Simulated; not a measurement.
A nudged elastic band was laid between two geometries of F2H2Si (5 atoms, charge 0, multiplicity 1).

All numbers below come from RKS PBE0-D4/def2-SVP.

| Item | Value |
| --- | --- |
| movable images | 5 |
| climbing image | yes |
| spring | 5.0 eV/Å² |
| optimiser | quadratic models (default) |
| start path | through a guess of the saddle point |
| force threshold | 0.05 eV/Å |
| iteration limit | 60 |
| end points | relaxed |

Image 0:

```xyz
5
Properties=species:S:1:pos:R:3
Si 0.210 0.022 0.201
H 0.186 -0.043 1.681
F 1.746 0.002 -0.288
H -0.454 1.213 -0.375
F -0.505 -1.299 -0.382
```

Image 6:

```xyz
5
Properties=species:S:1:pos:R:3
Si -0.787 0.205 0.179
H 1.486 -0.314 1.518
F 1.422 0.125 0.702
H -0.326 1.117 -0.971
F -0.612 -1.239 -0.592
```

Question: What changes between the two ends?

Answer: Bonds broken: Si1–H2, Si1–F3. Bonds formed: H2–F3. F2H2Si becomes FH + FHSi.

Question: Give the energies along the band, and the barrier.

Answer: It converged. The highest image is number 4 of 0 to 6, 355.3 kJ/mol above the first end and 44.6 kJ/mol above the last; the last end lies 310.7 kJ/mol above the first. Neighbouring images differ by up to 1.6 eV, so the band resolves the path poorly. A vibrational analysis at the climbing image gives one clearly imaginary mode, 1200i cm⁻¹: a first-order saddle point. The orbitals stay closed-shell, which can raise the energy where a bond breaks towards radicals; this wasn't checked here.

```
image  path coordinate (Å)  energy (kJ/mol)  Si1–H2 (Å)  Si1–F3 (Å)  H2–F3 (Å)
    0                 0.00              0.0        1.48        1.61       2.51
    1                 0.34             24.8        1.48        1.61       2.21
    2                 0.67            115.7        1.48        1.64       1.85
    3                 1.01            269.9        1.52        1.76       1.49
    4                 1.34            355.3        1.66        1.94       1.15
    5                 1.83            317.1        2.23        2.21       0.94
    6                 2.32            310.7        2.69        2.27       0.93
```

Question: What is the geometry of the highest image?

Answer: 
```xyz
5
Properties=species:S:1:pos:R:3
Si -0.307 0.044 0.303
H 0.962 -0.048 1.376
F 1.631 -0.005 0.438
H -0.486 1.173 -0.679
F -0.619 -1.270 -0.602
```

The run took 52 s on 1 thread of Arm Neoverse V2, on a shared host, peak memory 0.1 GiB.
